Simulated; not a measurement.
Frontier orbitals of CH4S3 (`CSSS`).

Z-matrix (Å, degrees):
```
C
S 1 1.801
H 1 1.089 2 110.8
H 1 1.092 2 106.4 3 -119.0
H 1 1.090 2 110.2 3 122.8
S 2 2.030 1 102.8 3 -58.1
S 6 2.056 2 107.7 1 -80.3
H 7 1.347 6 98.3 2 -85.2
```

The species carries charge 0 and has multiplicity 1. All single points use the PBE0-D4/def2-TZVP geometry. It is one conformer, not always the lowest. Basis def2-TZVPP.

| functional | HOMO (eV) | LUMO (eV) | gap (eV) |
| --- | --- | --- | --- |
| PBE | -5.82 | -1.95 | 3.87 |
| PBE0 | -7.01 | -1.01 | 6.00 |
| r2SCAN0 | -7.16 | -0.92 | 6.24 |
| ωB97M-V | -9.14 | 1.06 | 10.20 |

From PBE to PBE0 the HOMO moves by −1.18 eV and the LUMO by +0.94 eV, and with ωB97M-V by −3.32 and +3.01 eV, so the gap grows from 3.88 to 10.20 eV with exact exchange. A positive LUMO is unbound and depends on the basis.

Wall times of runs on this molecule (8 atoms): PBE0-D4/def2-TZVPP single point, 4.5 s; PBE0-D4/def2-TZVP vibrational analysis, 2.3 min. They ran on 2 threads of Arm Neoverse V1. The hosts were shared, so the times are rough. The program was a development build.
